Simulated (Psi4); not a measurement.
C2H6O, charge -1, doublet, at the geometry of the source list (a state made from the parent by changing its charge; the spin is typed, not shown lowest) (a gas-phase anion, which may not be bound at this level); CCSD/6-31G in Psi4 1.11.

This input is right and runs as meant.

Psi4 was given this input:
```
memory 2 GB

molecule mol {
-1 2
  C    -0.869300    0.226800    0.204600
  C     0.390900   -0.354800   -0.427200
  O     1.555500    0.358500   -0.078500
  H    -1.741900   -0.324600   -0.133500
  H    -0.980100    1.270700   -0.076700
  H    -0.816500    0.162100    1.290600
  H     0.493600   -1.413800   -0.145600
  H     0.333900   -0.291700   -1.516100
  H     1.633800    0.366700    0.882300
}

set basis 6-31g
set reference uhf

energy('ccsd')
print_variables()
```

It converges to -154.16132 Eh.

Edit:
```diff
 -1 2
-  C    -0.869300    0.226800    0.204600
-  C     0.390900   -0.354800   -0.427200
-  O     1.555500    0.358500   -0.078500
-  H    -1.741900   -0.324600   -0.133500
-  H    -0.980100    1.270700   -0.076700
-  H    -0.816500    0.162100    1.290600
-  H     0.493600   -1.413800   -0.145600
-  H     0.333900   -0.291700   -1.516100
-  H     1.633800    0.366700    0.882300
+C    -0.86930000    0.22680000    0.20460000
+C     0.39090000   -0.35480000   -0.42720000
+O     1.55550000    0.35850000   -0.07850000
+H    -1.74190000   -0.32460000   -0.13350000
+H    -0.98010000    1.27070000   -0.07670000
+H    -0,81650000    0.16210000    1.29060000
+H     0.49360000   -1.41380000   -0.14560000
+H     0.33390000   -0.29170000   -1.51610000
+H     1.63380000    0.36670000    0.88230000
 }
```

What does the program do after this edit?

A coordinate of atom 6 has a decimal comma. The program stops before any SCF cycle: `qcelemental.exceptions.MoleculeFormatError: Unprocessable Molecule remnants under [psi4, xyz, xyz+, psi4+]:`.

Edit:
```diff
 -1 2
-  C    -0.869300    0.226800    0.204600
-  C     0.390900   -0.354800   -0.427200
-  O     1.555500    0.358500   -0.078500
-  H    -1.741900   -0.324600   -0.133500
-  H    -0.980100    1.270700   -0.076700
-  H    -0.816500    0.162100    1.290600
-  H     0.493600   -1.413800   -0.145600
-  H     0.333900   -0.291700   -1.516100
-  H     1.633800    0.366700    0.882300
+C    -0.86930000    0.22680000    0.20460000
+C     0.39090000   -0.35480000   -0.42720000
+O     1.55550000    0.35850000   -0.07850000
+H    -1.74190000   -0.32460000   -0.13350000
+H    -0.98010000    1.27070000   -0.07670000
+H    -0.81650000    0.16210000
+H     0.49360000   -1.41380000   -0.14560000
+H     0.33390000   -0.29170000   -1.51610000
+H     1.63380000    0.36670000    0.88230000
 }
```

Predict the outcome of the edited job.

The z coordinate of atom 6 was lost. The program stops before any SCF cycle: `qcelemental.exceptions.MoleculeFormatError: Unprocessable Molecule remnants under [psi4, xyz, xyz+, psi4+]:`.

Edit:
```diff
 -1 2
-  C    -0.869300    0.226800    0.204600
-  C     0.390900   -0.354800   -0.427200
-  O     1.555500    0.358500   -0.078500
-  H    -1.741900   -0.324600   -0.133500
-  H    -0.980100    1.270700   -0.076700
-  H    -0.816500    0.162100    1.290600
-  H     0.493600   -1.413800   -0.145600
-  H     0.333900   -0.291700   -1.516100
-  H     1.633800    0.366700    0.882300
+C    -0.86930000    0.22680000    0.20460000
+C     0.39090000   -0.35480000   -0.42720000
+O     1.55550000    0.35850000   -0.07850000
+H    -1.74190000   -0.32460000   -0.13350000
+H    -0.98010000    1.27070000   -0.07670000
+H    -0.81650000    0.16210000    1.29060000
+H     0.49360000   -1.41380000   -0.14560000
+H     0.38235000   -0.34533500   -0.59053500
+H     1.63380000    0.36670000    0.88230000
 }
```

What happens when this is run?

Atom 8 was placed far too close to atom 2. The run ends without an error, but with the wrong result: -144.20410 Eh against -154.16132 Eh for the correct input (9.96 Eh). Signs: nuclear repulsion 100.06 Eh in place of 81.94 Eh.

Edit:
```diff
 set reference uhf
+set docc [14, 1]
```

What does the program do after this edit?

docc doesn't fit the electrons and irreps. The program stops before any SCF cycle: `Fatal Error: Input DOCC array has the wrong dimensions`.
